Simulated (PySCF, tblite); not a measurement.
# C₂H₉N, a complex of two parts: NMR shifts, interaction energy, spin-spin couplings and core binding energies, part 2 of 3

tblite 0.8.0 and PySCF 2.14.0. Atoms count from 0, parts from 1. The steps go on from the part before.

## 6. Counterpoise and decomposition: PBE0-D3(BJ)/def2-TZVPD

What the job is given:

```
{"job": {"kind": "inter", "xc": "PBE0", "basis": "def2-TZVPD", "disp": "d3bj"}, "charge": 0, "multiplicity": 1, "parts": [{"atoms": "0-4", "charge": 0, "multiplicity": 1}, {"atoms": "5-11", "charge": 0, "multiplicity": 1}]}
C      0.222458     0.090361     0.195361
H      1.038196    -0.510848    -0.207610
H      0.300645     1.106612    -0.192241
H      0.297891     0.114291     1.282729
H     -0.733784    -0.343316    -0.100403
C     -4.171885    -1.695163    -0.771221
N     -2.912711    -1.302129    -1.381991
H     -4.953637    -2.012495    -1.475373
H     -3.995021    -2.517766    -0.075009
H     -4.566357    -0.861208    -0.186906
H     -2.519739    -2.063871    -1.920006
H     -3.048424    -0.531040    -2.023258
```

Method: PBE0-D3(BJ)/def2-TZVPD interaction energy, counterpoise and uncorrected, gas phase.

The log of the run:

```text
part 1, own basis, geometry of the cluster
coarse grid: 3568 points
cycle   1  E = -40.4573441628  dE = -1.885e-01  |g| = 2.782e-01  |ddm| = 1.405e+00
cycle   2  E = -40.4538447720  dE =  3.499e-03  |g| = 3.044e-01  |ddm| = 3.126e-01
cycle   3  E = -40.4773533505  dE = -2.351e-02  |g| = 2.089e-03  |ddm| = 1.530e-01
cycle   4  E = -40.4773541539  dE = -8.034e-07  |g| = 2.305e-04  |ddm| = 2.741e-03
final grid: 32696 points
cycle   5  E = -40.4742389275  dE = -1.494e-05  |g| = 4.641e-03  |ddm| = 6.338e-02
cycle   6  E = -40.4742379308  dE =  9.967e-07  |g| = 5.038e-03  |ddm| = 6.542e-03
cycle   7  E = -40.4742440708  dE = -6.140e-06  |g| = 3.634e-05  |ddm| = 2.547e-03
cycle   8  E = -40.4742440712  dE = -4.107e-10  |g| = 1.085e-05  |ddm| = 1.203e-04
converged SCF energy = -40.4742440712

part 2, own basis, geometry of the cluster
coarse grid: 5248 points
cycle   1  E = -95.7583211375  dE = -1.181e-02  |g| = 3.385e-01  |ddm| = 1.722e+00
cycle   2  E = -95.7419829065  dE =  1.634e-02  |g| = 4.462e-01  |ddm| = 1.131e+00
cycle   3  E = -95.7857576369  dE = -4.377e-02  |g| = 3.358e-02  |ddm| = 5.796e-01
cycle   4  E = -95.7859425901  dE = -1.850e-04  |g| = 1.480e-02  |ddm| = 3.259e-02
cycle   5  E = -95.7859873727  dE = -4.478e-05  |g| = 3.267e-03  |ddm| = 9.458e-03
cycle   6  E = -95.7859897555  dE = -2.383e-06  |g| = 2.764e-04  |ddm| = 3.185e-03
final grid: 49064 points
cycle   7  E = -95.7789224358  dE = -2.391e-05  |g| = 6.355e-03  |ddm| = 9.784e-02
cycle   8  E = -95.7789176563  dE =  4.780e-06  |g| = 7.871e-03  |ddm| = 1.387e-02
cycle   9  E = -95.7789314312  dE = -1.377e-05  |g| = 5.677e-04  |ddm| = 7.925e-03
cycle  10  E = -95.7789314910  dE = -5.973e-08  |g| = 1.912e-04  |ddm| = 5.278e-04
cycle  11  E = -95.7789314985  dE = -7.541e-09  |g| = 2.344e-05  |ddm| = 1.255e-04
cycle  12  E = -95.7789314986  dE = -1.292e-10  |g| = 2.867e-06  |ddm| = 3.427e-05
converged SCF energy = -95.7789314986

part 1, own basis, relaxed alone
coarse grid: 3568 points
cycle   1  E = -40.4575179619  dE = -1.867e-01  |g| = 2.791e-01  |ddm| = 1.404e+00
cycle   2  E = -40.4540476279  dE =  3.470e-03  |g| = 3.050e-01  |ddm| = 3.138e-01
cycle   3  E = -40.4776349134  dE = -2.359e-02  |g| = 2.079e-03  |ddm| = 1.533e-01
cycle   4  E = -40.4776357074  dE = -7.940e-07  |g| = 2.205e-04  |ddm| = 2.672e-03
final grid: 32696 points
cycle   5  E = -40.4742493551  dE = -1.558e-05  |g| = 4.634e-03  |ddm| = 6.010e-02
cycle   6  E = -40.4742483824  dE =  9.727e-07  |g| = 4.998e-03  |ddm| = 6.183e-03
cycle   7  E = -40.4742544252  dE = -6.043e-06  |g| = 4.603e-05  |ddm| = 2.542e-03
cycle   8  E = -40.4742544258  dE = -6.009e-10  |g| = 7.765e-06  |ddm| = 8.557e-05
converged SCF energy = -40.4742544258

part 2, own basis, relaxed alone
coarse grid: 5248 points
cycle   1  E = -95.7582803528  dE = -1.176e-02  |g| = 3.384e-01  |ddm| = 1.723e+00
cycle   2  E = -95.7419592651  dE =  1.632e-02  |g| = 4.460e-01  |ddm| = 1.130e+00
cycle   3  E = -95.7856989441  dE = -4.374e-02  |g| = 3.352e-02  |ddm| = 5.766e-01
cycle   4  E = -95.7858832726  dE = -1.843e-04  |g| = 1.478e-02  |ddm| = 3.239e-02
cycle   5  E = -95.7859278906  dE = -4.462e-05  |g| = 3.267e-03  |ddm| = 9.428e-03
cycle   6  E = -95.7859302742  dE = -2.384e-06  |g| = 2.760e-04  |ddm| = 3.185e-03
final grid: 49064 points
cycle   7  E = -95.7789225129  dE = -2.503e-05  |g| = 6.291e-03  |ddm| = 9.467e-02
cycle   8  E = -95.7789179453  dE =  4.568e-06  |g| = 7.761e-03  |ddm| = 1.376e-02
cycle   9  E = -95.7789313667  dE = -1.342e-05  |g| = 5.664e-04  |ddm| = 7.789e-03
cycle  10  E = -95.7789314256  dE = -5.895e-08  |g| = 1.975e-04  |ddm| = 5.418e-04
cycle  11  E = -95.7789314336  dE = -8.017e-09  |g| = 2.522e-05  |ddm| = 1.344e-04
cycle  12  E = -95.7789314338  dE = -1.537e-10  |g| = 3.222e-06  |ddm| = 3.809e-05
converged SCF energy = -95.7789314338

cluster
final grid: 81760 points
cycle   1  E = -136.2541993638  dE = -9.411e-04  |g| = 1.131e-02  |ddm| = 8.756e-01
cycle   2  E = -136.2542087430  dE = -9.379e-06  |g| = 1.176e-02  |ddm| = 6.901e-02
cycle   3  E = -136.2542381699  dE = -2.943e-05  |g| = 2.356e-03  |ddm| = 9.000e-03
cycle   4  E = -136.2542393731  dE = -1.203e-06  |g| = 2.581e-04  |ddm| = 2.995e-03
cycle   5  E = -136.2542393923  dE = -1.919e-08  |g| = 1.166e-04  |ddm| = 1.278e-03
cycle   6  E = -136.2542393954  dE = -3.091e-09  |g| = 2.322e-05  |ddm| = 1.309e-04
cycle   7  E = -136.2542393955  dE = -1.357e-10  |g| = 3.025e-06  |ddm| = 3.840e-05
converged SCF energy = -136.2542393955

part 1 in the basis of the cluster
final grid: 81760 points
cycle   1  E = -40.4742566014  dE = -1.305e-05  |g| = 2.149e-04  |ddm| = 4.181e-01
cycle   2  E = -40.4742566251  dE = -2.375e-08  |g| = 4.913e-05  |ddm| = 2.033e-02
cycle   3  E = -40.4742566252  dE = -7.847e-11  |g| = 4.792e-05  |ddm| = 1.056e-03
cycle   4  E = -40.4742566258  dE = -5.600e-10  |g| = 8.056e-07  |ddm| = 7.400e-05
converged SCF energy = -40.4742566258

part 2 in the basis of the cluster
final grid: 81760 points
cycle   1  E = -95.7790329016  dE = -1.020e-04  |g| = 9.860e-04  |ddm| = 7.660e-01
cycle   2  E = -95.7790336978  dE = -7.961e-07  |g| = 5.677e-04  |ddm| = 3.919e-02
cycle   3  E = -95.7790337425  dE = -4.475e-08  |g| = 3.995e-04  |ddm| = 1.987e-03
cycle   4  E = -95.7790337758  dE = -3.325e-08  |g| = 1.525e-05  |ddm| = 1.146e-03
cycle   5  E = -95.7790337758  dE = -4.968e-11  |g| = 8.716e-06  |ddm| = 2.313e-05
converged SCF energy = -95.7790337758

Interaction energy (kcal/mol)
  counterpoise       -1.050
  uncorrected        -1.122
  dispersion part    -0.454
  deformation         0.006
  binding            -1.043

Decomposition of the uncorrected value (kcal/mol)
  electrostatic      -1.211
  Pauli               1.159
  orbital            -0.616
  dispersion         -0.454

Charge of each part in the cluster: -0.005 0.005
```

It took 29 s on 1 thread of Arm Neoverse N1, shared host; peak memory 0.61 GiB.

In short: -1.05 kcal/mol with counterpoise, basis-set superposition error 0.07.

## 7. Interaction energy: MP2/def2-TZVPD

The job, as its differences from that of step 6:

```diff
@@ -1,2 +1,2 @@
-{"job": {"kind": "inter", "xc": "PBE0", "basis": "def2-TZVPD", "disp": "d3bj"}, "charge": 0, "multiplicity": 1, "parts": [{"atoms": "0-4", "charge": 0, "multiplicity": 1}, {"atoms": "5-11", "charge": 0, "multiplicity": 1}]}
+{"job": {"kind": "inter", "xc": "MP2", "basis": "def2-TZVPD"}, "charge": 0, "multiplicity": 1, "parts": [{"atoms": "0-4", "charge": 0, "multiplicity": 1}, {"atoms": "5-11", "charge": 0, "multiplicity": 1}]}
 C      0.222458     0.090361     0.195361
```

With the program's defaults for keys left out, this is: MP2/def2-TZVPD interaction energy, counterpoise and uncorrected, gas phase.

The log of the run:

```text
part 1, own basis, geometry of the cluster
final grid: 32696 points
cycle   1  E = -40.2051171357  dE = -1.784e-01  |g| = 1.534e-01  |ddm| = 1.224e+00
cycle   2  E = -40.2125129050  dE = -7.396e-03  |g| = 3.646e-02  |ddm| = 2.100e-01
cycle   3  E = -40.2130725065  dE = -5.596e-04  |g| = 5.282e-03  |ddm| = 3.767e-02
cycle   4  E = -40.2130830069  dE = -1.050e-05  |g| = 1.616e-03  |ddm| = 1.228e-02
cycle   5  E = -40.2130842519  dE = -1.245e-06  |g| = 2.213e-04  |ddm| = 5.855e-03
cycle   6  E = -40.2130842853  dE = -3.342e-08  |g| = 2.755e-05  |ddm| = 1.805e-03
cycle   7  E = -40.2130842857  dE = -4.029e-10  |g| = 1.292e-06  |ddm| = 6.955e-05
converged SCF energy = -40.2130842857

part 2, own basis, geometry of the cluster
final grid: 49064 points
cycle   1  E = -95.2329529184  dE =  5.800e-02  |g| = 2.777e-01  |ddm| = 1.656e+00
cycle   2  E = -95.2534133721  dE = -2.046e-02  |g| = 8.452e-02  |ddm| = 3.493e-01
cycle   3  E = -95.2551011038  dE = -1.688e-03  |g| = 3.098e-02  |ddm| = 7.351e-02
cycle   4  E = -95.2553635144  dE = -2.624e-04  |g| = 6.423e-03  |ddm| = 3.635e-02
cycle   5  E = -95.2553788749  dE = -1.536e-05  |g| = 1.762e-03  |ddm| = 8.953e-03
cycle   6  E = -95.2553807407  dE = -1.866e-06  |g| = 6.235e-04  |ddm| = 5.271e-03
cycle   7  E = -95.2553810196  dE = -2.789e-07  |g| = 1.950e-04  |ddm| = 2.020e-03
cycle   8  E = -95.2553810582  dE = -3.859e-08  |g| = 3.803e-05  |ddm| = 8.373e-04
cycle   9  E = -95.2553810595  dE = -1.341e-09  |g| = 8.006e-06  |ddm| = 1.648e-04
cycle  10  E = -95.2553810595  dE = -5.591e-11  |g| = 1.510e-06  |ddm| = 3.499e-05
converged SCF energy = -95.2553810595

part 1, own basis, relaxed alone
final grid: 32696 points
cycle   1  E = -40.2051667337  dE = -1.758e-01  |g| = 1.534e-01  |ddm| = 1.225e+00
cycle   2  E = -40.2125584717  dE = -7.392e-03  |g| = 3.641e-02  |ddm| = 2.108e-01
cycle   3  E = -40.2131176414  dE = -5.592e-04  |g| = 5.141e-03  |ddm| = 3.759e-02
cycle   4  E = -40.2131278951  dE = -1.025e-05  |g| = 1.600e-03  |ddm| = 1.252e-02
cycle   5  E = -40.2131290826  dE = -1.187e-06  |g| = 2.221e-04  |ddm| = 5.653e-03
cycle   6  E = -40.2131291160  dE = -3.340e-08  |g| = 2.741e-05  |ddm| = 1.804e-03
cycle   7  E = -40.2131291164  dE = -3.996e-10  |g| = 1.285e-06  |ddm| = 6.917e-05
converged SCF energy = -40.2131291164

part 2, own basis, relaxed alone
final grid: 49064 points
cycle   1  E = -95.2329331625  dE =  5.838e-02  |g| = 2.777e-01  |ddm| = 1.655e+00
cycle   2  E = -95.2534015930  dE = -2.047e-02  |g| = 8.449e-02  |ddm| = 3.490e-01
cycle   3  E = -95.2550891897  dE = -1.688e-03  |g| = 3.095e-02  |ddm| = 7.352e-02
cycle   4  E = -95.2553513817  dE = -2.622e-04  |g| = 6.427e-03  |ddm| = 3.630e-02
cycle   5  E = -95.2553667636  dE = -1.538e-05  |g| = 1.763e-03  |ddm| = 8.951e-03
cycle   6  E = -95.2553686328  dE = -1.869e-06  |g| = 6.242e-04  |ddm| = 5.267e-03
cycle   7  E = -95.2553689121  dE = -2.792e-07  |g| = 1.951e-04  |ddm| = 2.018e-03
cycle   8  E = -95.2553689507  dE = -3.859e-08  |g| = 3.802e-05  |ddm| = 8.344e-04
cycle   9  E = -95.2553689520  dE = -1.340e-09  |g| = 8.006e-06  |ddm| = 1.645e-04
cycle  10  E = -95.2553689521  dE = -5.554e-11  |g| = 1.509e-06  |ddm| = 3.500e-05
converged SCF energy = -95.2553689521

cluster
final grid: 8816 points
cycle   1  E = -135.4681675271  dE = -6.967e-04  |g| = 8.616e-03  |ddm| = 7.276e-01
cycle   2  E = -135.4682140612  dE = -4.653e-05  |g| = 3.097e-03  |ddm| = 1.075e-01
cycle   3  E = -135.4682202811  dE = -6.220e-06  |g| = 1.373e-03  |ddm| = 2.594e-02
cycle   4  E = -135.4682209787  dE = -6.976e-07  |g| = 2.758e-04  |ddm| = 4.879e-03
cycle   5  E = -135.4682210258  dE = -4.703e-08  |g| = 5.282e-05  |ddm| = 1.918e-03
cycle   6  E = -135.4682210277  dE = -1.934e-09  |g| = 1.310e-05  |ddm| = 5.152e-04
cycle   7  E = -135.4682210278  dE = -1.183e-10  |g| = 4.414e-06  |ddm| = 7.277e-05
converged SCF energy = -135.4682210278

part 1 in the basis of the cluster
final grid: 8816 points
cycle   1  E = -40.2130940149  dE = -9.672e-06  |g| = 5.855e-04  |ddm| = 3.943e-01
cycle   2  E = -40.2130941886  dE = -1.737e-07  |g| = 8.734e-05  |ddm| = 5.738e-02
cycle   3  E = -40.2130941930  dE = -4.410e-09  |g| = 5.781e-06  |ddm| = 9.426e-03
cycle   4  E = -40.2130941930  dE = -1.467e-11  |g| = 2.042e-06  |ddm| = 9.057e-05
converged SCF energy = -40.2130941930

part 2 in the basis of the cluster
final grid: 8816 points
cycle   1  E = -95.2554516908  dE = -7.018e-05  |g| = 1.861e-03  |ddm| = 6.423e-01
cycle   2  E = -95.2554543177  dE = -2.627e-06  |g| = 4.108e-04  |ddm| = 8.753e-02
cycle   3  E = -95.2554544888  dE = -1.711e-07  |g| = 6.866e-05  |ddm| = 1.865e-02
cycle   4  E = -95.2554544921  dE = -3.306e-09  |g| = 2.959e-05  |ddm| = 6.095e-04
cycle   5  E = -95.2554544925  dE = -4.093e-10  |g| = 8.488e-06  |ddm| = 1.411e-04
converged SCF energy = -95.2554544925

Interaction energy (kcal/mol)
  counterpoise       -0.612
  uncorrected        -0.980
  dispersion part     0.000
  deformation         0.009
  binding            -0.603

Decomposition of the uncorrected value (kcal/mol)
  electrostatic      -1.131
  Pauli               1.755
  orbital            -0.471
  dispersion          0.000
  correlation        -1.134

Charge of each part in the cluster: -0.003 0.003
```

It took 8.9 s on 1 thread of Arm Neoverse N1, shared host; peak memory 0.43 GiB.

Counterpoise interaction energy: -0.61 kcal/mol.

## 8. Spin-spin couplings: B3LYP/pcJ-1

The job, as its differences from that of step 7:

```diff
@@ -1,2 +1,2 @@
-{"job": {"kind": "inter", "xc": "MP2", "basis": "def2-TZVPD"}, "charge": 0, "multiplicity": 1, "parts": [{"atoms": "0-4", "charge": 0, "multiplicity": 1}, {"atoms": "5-11", "charge": 0, "multiplicity": 1}]}
+{"job": {"kind": "j", "xc": "B3LYP", "basis": "pcJ-1"}, "charge": 0, "multiplicity": 1, "parts": [{"atoms": "0-4", "charge": 0, "multiplicity": 1}, {"atoms": "5-11", "charge": 0, "multiplicity": 1}]}
 C      0.222458     0.090361     0.195361
```

Level: B3LYP/pcJ-1 indirect spin-spin coupling, non-relativistic, gas phase.

The log of the run:

```text
coarse grid: 8816 points
cycle   1  E = -136.3172583915  dE = -2.077e-01  |g| = 4.860e-01  |ddm| = 2.187e+00
cycle   2  E = -136.2866195528  dE =  3.064e-02  |g| = 6.164e-01  |ddm| = 8.183e-01
cycle   3  E = -136.3742894338  dE = -8.767e-02  |g| = 5.214e-02  |ddm| = 4.671e-01
cycle   4  E = -136.3746487133  dE = -3.593e-04  |g| = 2.903e-02  |ddm| = 5.080e-02
cycle   5  E = -136.3748222850  dE = -1.736e-04  |g| = 3.798e-03  |ddm| = 1.947e-02
cycle   6  E = -136.3748251806  dE = -2.896e-06  |g| = 3.467e-04  |ddm| = 2.564e-03
final grid: 81760 points
cycle   7  E = -136.3961367878  dE = -5.328e-05  |g| = 6.322e-03  |ddm| = 1.171e-02
cycle   8  E = -136.3961316200  dE =  5.168e-06  |g| = 7.975e-03  |ddm| = 9.476e-03
cycle   9  E = -136.3961462962  dE = -1.468e-05  |g| = 4.816e-04  |ddm| = 5.420e-03
cycle  10  E = -136.3961463135  dE = -1.732e-08  |g| = 3.746e-04  |ddm| = 5.038e-04
cycle  11  E = -136.3961463414  dE = -2.796e-08  |g| = 2.041e-05  |ddm| = 2.332e-04
cycle  12  E = -136.3961463415  dE = -7.560e-11  |g| = 2.876e-06  |ddm| = 1.576e-05
converged SCF energy = -136.3961463415

Indirect spin-spin couplings (Hz)
  i      j    bonds     total        FC       PSO       DSO        SD
  0 C    1 H    1    130.111   127.880     1.705     0.293     0.234
  0 C    2 H    1    130.146   127.914     1.705     0.293     0.234
  0 C    3 H    1    130.688   128.470     1.691     0.290     0.236
  0 C    4 H    1    139.428   137.540     1.320     0.303     0.265
  0 C    6 N   99     -2.139    -2.135     0.032    -0.008    -0.028
  0 C    7 H   99      0.317     0.321     0.146    -0.160     0.010
  0 C   10 H   99     -0.169    -0.175     0.033    -0.047     0.020
  0 C   11 H   99     -0.193    -0.199     0.014    -0.025     0.017
  1 H    2 H    2    -13.381   -13.385     3.361    -3.357         -
  1 H    3 H    2    -13.431   -13.433     3.367    -3.365         -
  1 H    4 H    2    -13.799   -13.789     3.285    -3.295         -
  2 H    3 H    2    -13.418   -13.420     3.367    -3.365         -
  2 H    4 H    2    -13.754   -13.743     3.287    -3.297         -
  3 H    4 H    2    -13.741   -13.729     3.312    -3.324         -
  4 H    6 N   99      0.249     0.298     0.214    -0.177    -0.086
  4 H   10 H   99      0.178     0.097    -0.356     0.437         -
  4 H   11 H   99      0.202     0.109    -0.494     0.587         -
  5 C    6 N    1     -4.767    -3.744    -0.216    -0.049    -0.757
  5 C    7 H    1    133.696   132.071     0.896     0.577     0.152
  5 C    8 H    1    139.051   137.490     0.823     0.573     0.164
  5 C    9 H    1    139.106   137.546     0.822     0.573     0.165
  5 C   10 H    2     -2.383    -2.497     0.611    -0.558     0.062
  5 C   11 H    2     -2.375    -2.490     0.610    -0.557     0.062
  6 N    7 H    2      0.529     0.602    -0.294     0.196     0.025
  6 N    8 H    2     -2.853    -2.713    -0.278     0.139    -0.001
  6 N    9 H    2     -2.850    -2.711    -0.278     0.139    -0.001
  6 N   10 H    1    -66.915   -63.554    -2.912    -0.210    -0.239
  6 N   11 H    1    -66.911   -63.551    -2.909    -0.210    -0.241
  7 H   10 H    3      2.379     2.618     1.050    -1.289         -
  8 H   10 H    3      2.992     3.164     0.966    -1.137         -
  9 H   10 H    3     18.285    18.427     3.803    -3.944         -
 10 H   11 H    2     -9.858   -10.540     5.320    -4.639         -

== part 1 alone, relaxed ==
coarse grid: 3568 points
cycle   1  E = -40.4927967811  dE = -1.893e-01  |g| = 3.089e-01  |ddm| = 1.310e+00
cycle   2  E = -40.4830951470  dE =  9.702e-03  |g| = 3.655e-01  |ddm| = 4.384e-01
cycle   3  E = -40.5176129755  dE = -3.452e-02  |g| = 2.892e-03  |ddm| = 2.307e-01
cycle   4  E = -40.5176137413  dE = -7.658e-07  |g| = 2.126e-04  |ddm| = 2.068e-03
final grid: 32696 points
cycle   5  E = -40.5258124094  dE = -2.175e-05  |g| = 3.819e-03  |ddm| = 6.548e-03
cycle   6  E = -40.5258109292  dE =  1.480e-06  |g| = 4.552e-03  |ddm| = 4.764e-03
cycle   7  E = -40.5258159846  dE = -5.055e-06  |g| = 4.452e-05  |ddm| = 2.650e-03
cycle   8  E = -40.5258159848  dE = -1.198e-10  |g| = 5.558e-06  |ddm| = 2.050e-05
converged SCF energy = -40.5258159848

Indirect spin-spin couplings (Hz)
  i      j    bonds     total        FC       PSO       DSO        SD
  0 C    1 H    1    132.976   130.851     1.625     0.257     0.242
  0 C    2 H    1    132.979   130.854     1.625     0.257     0.243
  0 C    3 H    1    132.975   130.850     1.625     0.257     0.242
  0 C    4 H    1    132.976   130.852     1.625     0.257     0.242
  1 H    2 H    2    -13.322   -13.492     3.455    -3.488     0.202
  1 H    3 H    2    -13.324   -13.493     3.455    -3.488     0.203
  1 H    4 H    2    -13.322   -13.492     3.455    -3.488     0.202
  2 H    3 H    2    -13.322   -13.492     3.455    -3.488     0.202
  2 H    4 H    2    -13.321   -13.491     3.455    -3.488     0.202
  3 H    4 H    2    -13.323   -13.492     3.455    -3.488     0.203

== part 2 alone, relaxed ==
coarse grid: 5248 points
cycle   1  E = -95.8206786194  dE = -1.620e-02  |g| = 3.837e-01  |ddm| = 1.742e+00
cycle   2  E = -95.7992903439  dE =  2.139e-02  |g| = 5.055e-01  |ddm| = 6.519e-01
cycle   3  E = -95.8544204852  dE = -5.513e-02  |g| = 3.561e-02  |ddm| = 3.573e-01
cycle   4  E = -95.8545992743  dE = -1.788e-04  |g| = 1.660e-02  |ddm| = 2.763e-02
cycle   5  E = -95.8546538148  dE = -5.454e-05  |g| = 4.255e-03  |ddm| = 1.102e-02
cycle   6  E = -95.8546576936  dE = -3.879e-06  |g| = 2.195e-04  |ddm| = 2.513e-03
final grid: 49064 points
cycle   7  E = -95.8679882410  dE = -3.186e-05  |g| = 4.803e-03  |ddm| = 8.539e-03
cycle   8  E = -95.8679850921  dE =  3.149e-06  |g| = 6.144e-03  |ddm| = 7.131e-03
cycle   9  E = -95.8679935739  dE = -8.482e-06  |g| = 3.447e-04  |ddm| = 4.015e-03
cycle  10  E = -95.8679935828  dE = -8.896e-09  |g| = 2.655e-04  |ddm| = 3.122e-04
cycle  11  E = -95.8679935969  dE = -1.404e-08  |g| = 1.969e-05  |ddm| = 1.444e-04
cycle  12  E = -95.8679935970  dE = -7.222e-11  |g| = 1.595e-06  |ddm| = 1.419e-05
converged SCF energy = -95.8679935970

Indirect spin-spin couplings (Hz)
  i      j    bonds     total        FC       PSO       DSO        SD
  0 C    1 N    1     -4.584    -3.582    -0.210    -0.048    -0.745
  0 C    2 H    1    133.067   131.434     0.911     0.571     0.150
  0 C    3 H    1    138.677   137.107     0.842     0.564     0.164
  0 C    4 H    1    138.761   137.192     0.841     0.564     0.164
  0 C    5 H    2     -2.352    -2.461     0.618    -0.571     0.062
  0 C    6 H    2     -2.335    -2.445     0.619    -0.571     0.063
  1 N    2 H    2      0.299     0.355    -0.285     0.202     0.027
  1 N    3 H    2     -2.989    -2.851    -0.286     0.145     0.003
  1 N    4 H    2     -3.034    -2.897    -0.285     0.145     0.003
  1 N    5 H    1    -66.069   -62.646    -2.991    -0.201    -0.230
  1 N    6 H    1    -66.055   -62.633    -2.990    -0.201    -0.230
  2 H    5 H    3      2.282     2.470     1.079    -1.334     0.068
  3 H    5 H    3      3.116     3.214     1.001    -1.182     0.082
  4 H    5 H    3     18.231    18.402     3.834    -3.992    -0.013
  5 H    6 H    2     -9.130   -10.343     5.410    -4.713     0.516
```

Wall time 26 s (1 thread of Arm Neoverse N1, shared host); peak memory 0.77 GiB.

A choice of the couplings up to four bonds, sorted by the number of bonds; isotopes 13C, 1H, 15N:

| pair | bonds | J (Hz) | Fermi contact (Hz) | dihedral (°) |
| --- | --- | --- | --- | --- |
| C0–H4 | 1 | 139.4 | 137.5 | – |
| C5–H9 | 1 | 139.1 | 137.5 | – |
| C5–H8 | 1 | 139.1 | 137.5 | – |
| C5–H7 | 1 | 133.7 | 132.1 | – |
| C0–H3 | 1 | 130.7 | 128.5 | – |
| C0–H2 | 1 | 130.1 | 127.9 | – |
| C0–H1 | 1 | 130.1 | 127.9 | – |
| N6–H10 | 1 | -66.9 | -63.6 | – |
| N6–H11 | 1 | -66.9 | -63.6 | – |
| H1–H4 | 2 | -13.8 | -13.8 | – |
| H2–H4 | 2 | -13.8 | -13.7 | – |
| H3–H4 | 2 | -13.7 | -13.7 | – |
| H1–H3 | 2 | -13.4 | -13.4 | – |
| H2–H3 | 2 | -13.4 | -13.4 | – |
| H1–H2 | 2 | -13.4 | -13.4 | – |
| H10–H11 | 2 | -9.9 | -10.5 | – |
| N6–H8 | 2 | -2.9 | -2.7 | – |
| N6–H9 | 2 | -2.9 | -2.7 | – |
| H9–H10 | 3 | 18.3 | 18.4 | 179 |
| H8–H10 | 3 | 3.0 | 3.2 | 62 |
| H7–H10 | 3 | 2.4 | 2.6 | -59 |

The spin-dipole term was solved for some atoms only; pairs without it lack that part.

Quadrupole couplings from the field gradients of the same density:

| atom | isotope | eQq/h (MHz) | η |
| --- | --- | --- | --- |
| N6 | 14N | -5.552 | 0.13 |

What binding changes (parts relaxed alone, same level, their own basis):

| pair | alone (Hz) | in the cluster | change (Hz) |
| --- | --- | --- | --- |
| C0–H4 | 133.0 | 139.4 | +6.5 |
| C0–H1 | 133.0 | 130.1 | -2.9 |
| C0–H2 | 133.0 | 130.1 | -2.8 |
| C0–H3 | 133.0 | 130.7 | -2.3 |
| N6–H11 | -66.1 | -66.9 | -0.9 |
| N6–H10 | -66.1 | -66.9 | -0.8 |

(Part 2 of 3 ends here.)
